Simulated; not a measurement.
in.yaml

```yaml
crystal:
  periodic: [false, false, false]
  atoms:
    - {symbol: Si, position_ang: [0.118598, -0.042533, 1.640710]}
    - {symbol: Ge, position_ang: [-0.046276, -0.001062, -0.643057]}
    - {symbol: H, position_ang: [0.030345, 1.261681, 0.626537]}
basis:
  gaussian: {orbitals: cc-pVDZ}
magnetization: {spin_polarized: false, initial_magnetization: 1}
hamiltonian: {xc: {name: B3LYP}}
correlation: {method: bccd, electrons: outside_noble_gas, diis_vectors: 2}
```

```sh
$ dft run in.yaml --threads 1 --pin off --events-out ev --progress --plain --max-ram 2393MiB
```

Log:

```
558 factors; integrals over basis functions are off by at most 1.3e-3 eV
mean field evaluation 1: about -64410.1797 eV, gradient 9.6e0 eV
mean field evaluation 2: about -64410.1927 eV, gradient 9.5e0 eV
mean field evaluation 4: about -64410.5376 eV, gradient 3.7e0 eV
mean field evaluation 8: about -64410.6151 eV, gradient 4.4e-2 eV
mean field evaluation 16: about -64410.6151 eV, gradient 3.4e-5 eV
mean field evaluation 32: about -64410.5089 eV, gradient 3.0e-1 eV
mean field evaluation 64: about -64410.5259 eV, gradient 7.8e-1 eV
mean field -64410.61514418 eV, -2367.0464474655 hartree, gradient 2.8e-6 eV, S^2 0.750000; 6 other end points of the search recorded, 0 dependent functions left out
mean field evaluation 96: about -64348.2668 eV, gradient 9.7e-3 eV
unrestricted determinant -64348.44660448 eV, -2364.7617957709 hartree, S^2 1.3099
19 core orbitals not correlated: weight in the atoms' cores, before any rotation towards them, 0.999 or more for the frozen orbitals, at most 0.000 for the correlated occupied ones
reference -64348.10523975 eV, -2364.7492508485 hartree; 5, 4 occupied and 26, 27 virtual orbitals, 558 factors
second order -4.36375912 eV of doubles, -0.21424667 eV of singles
cycle   1  -5.02468174 eV  change   -4.5e-1 eV  update   7.1e-2
cycle   2  -5.22326978 eV  change   -2.0e-1 eV  update   2.4e-2
cycle   3  -5.25399808 eV  change   -3.1e-2 eV  update   7.9e-3
cycle   4  -5.25689959 eV  change   -2.9e-3 eV  update   2.6e-3
cycle   5  -5.25577929 eV  change    1.1e-3 eV  update   1.1e-3
cycle   6  -5.25539099 eV  change    3.9e-4 eV  update   4.7e-4
cycle   7  -5.25498694 eV  change    4.0e-4 eV  update   2.1e-4
cycle   8  -5.25491376 eV  change    7.3e-5 eV  update   1.0e-4
cycle   9  -5.25488359 eV  change    3.0e-5 eV  update   4.7e-5
cycle  10  -5.25487833 eV  change    5.3e-6 eV  update   2.8e-5
cycle  11  -5.25487414 eV  change    4.2e-6 eV  update   1.4e-5
cycle  12  -5.25487536 eV  change   -1.2e-6 eV  update   8.7e-6
Total energy: -64353.36011511 eV, -2364.9423639561 hartree
```

Ran on 1 thread of Arm Neoverse V1, shared host: 11 s wall, 0.13 GiB peak host memory.
